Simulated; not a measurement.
Input file for the program: R-CCSD(T)/def2-QZVPPD on PH3 (SMILES P). Files ending in .json are basis or fitting sets from the Basis Set Exchange.

Input:
```yaml
crystal:
  periodic: [false, false, false]
  atoms:
    - {symbol: P, position_ang: [0.03315098, -0.67018593, 2.95051551]}
    - {symbol: H, position_ang: [0.98565419, -1.70724421, 2.99417304]}
    - {symbol: H, position_ang: [0.52281958, 0.09611153, 4.02640972]}
    - {symbol: H, position_ang: [-1.00975906, -1.32777077, 3.63204773]}
basis:
  gaussian:
    orbitals: def2-QZVPPD.json
magnetization: {spin_polarized: false}
correlation: {method: ccsd_t, electrons: outside_noble_gas}
scf: {lower_state_search: off}
```

The log:

```
WARN dft: RAYON_NUM_THREADS=2 ignored (pool sized by the plan → 2); use --threads N
Functional definition: HF
these checks for a lower state are left out or cut short: stability, starts, cluster_reference, orbital_swaps, neighbouring_geometries, increment
integrals: 0.56 GiB planned
1011 factors; integrals over basis functions are off by at most 7.4e-4 eV
mean field: 0.38 GiB planned
mean field evaluation 1: about -9319.0826 eV, gradient 1.0e1 eV
mean field evaluation 2: about -9319.0835 eV, gradient 1.0e1 eV
mean field evaluation 4: about -9319.7286 eV, gradient 1.2e0 eV
mean field evaluation 8: about -9319.7377 eV, gradient 9.0e-4 eV
mean field -9319.73765362 eV, -342.4940416256 hartree, gradient 4.5e-6 eV, S^2 0.000000; 0 other end points of the search recorded, 0 dependent functions left out
5 core orbitals not correlated
reference -9319.73765362 eV, -342.4940416256 hartree; 4, 4 occupied and 166, 166 virtual orbitals, 1011 factors
second order -4.94589079 eV of doubles, -0.00000000 eV of singles
coupled cluster: 1.45 GiB planned
cycle   1  -5.43720873 eV  change   -4.9e-1 eV  update   5.7e-2
cycle   2  -5.64151353 eV  change   -2.0e-1 eV  update   1.9e-2
cycle   3  -5.65401355 eV  change   -1.3e-2 eV  update   5.6e-3
cycle   4  -5.65160630 eV  change    2.4e-3 eV  update   1.8e-3
cycle   5  -5.65118156 eV  change    4.2e-4 eV  update   4.6e-4
cycle   6  -5.65112825 eV  change    5.3e-5 eV  update   1.4e-4
cycle   7  -5.65114020 eV  change   -1.2e-5 eV  update   4.4e-5
cycle   8  -5.65114984 eV  change   -9.6e-6 eV  update   1.4e-5
cycle   9  -5.65114654 eV  change    3.3e-6 eV  update   4.5e-6
perturbative correction -0.20478081 eV, -0.0075255559 hartree
Total energy: -9325.59358097 eV, -342.7092429864 hartree
Checks for a lower state left out: stability, starts, cluster_reference, orbital_swaps, neighbouring_geometries, increment
```

The run converged.

Cost: about 40 core-seconds (a rough figure).
